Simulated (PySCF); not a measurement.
C2H4O2, charge +1, doublet, geometry from GFN2-xTB (a state made from the parent by changing its charge; the spin is typed, not shown lowest). Base run: TPSS/6-31G* in PySCF.

Geometry (Å):
```xyz
8

C     -1.3204    -0.3423     0.1097
C      0.1677     0.0766    -0.0394
O      1.0138    -0.6181     0.5930
O      0.2208     1.0285    -0.7649
H     -2.0078     0.2929    -0.4585
H     -1.3727    -1.3648    -0.2837
H     -1.5427    -0.2405     1.1789
H      1.9621    -0.3755     0.5167
```
Charge +1, spin multiplicity 2.
Orbitals are unrestricted.
All else is at PySCF's defaults.
Base energy -228.73034 Eh.

Each row names what was changed in the base input (with any setting that the change needs).

```
change                             ΔE vs base (kcal/mol)  <S^2>  SCF cycles        outcome
---------------------------------  ---------------------  -----  ----------  -------------
base                                               0.000  0.753          12      converged
charge = 0; multiplicity = 1                      -215.7  0.000          11      converged
charge = 2; multiplicity = 3                           -      -          15  not converged
charge = 1; multiplicity = 6                       411.0  8.758          18      converged
charge = 1; multiplicity = 4                       158.4  3.756          11      converged
charge = 3; multiplicity = 2                           -      -          50  not converged
reference = restricted open-shell                   0.88  0.750          11      converged
charge = 2; multiplicity = 1                       443.9  0.000          12      converged
```

Open shells are given as the SCF converged; they aren't shown to be the lowest states, and a large step between rows can be another state.

All states are at the same geometry, so the differences are vertical. Another spin state of an ion may lie lower. Anions depend strongly on diffuse functions, and one that lies above the neutral species isn't bound at this level. A row whose <S^2> is well above S(S+1) is a mixture of spin states.
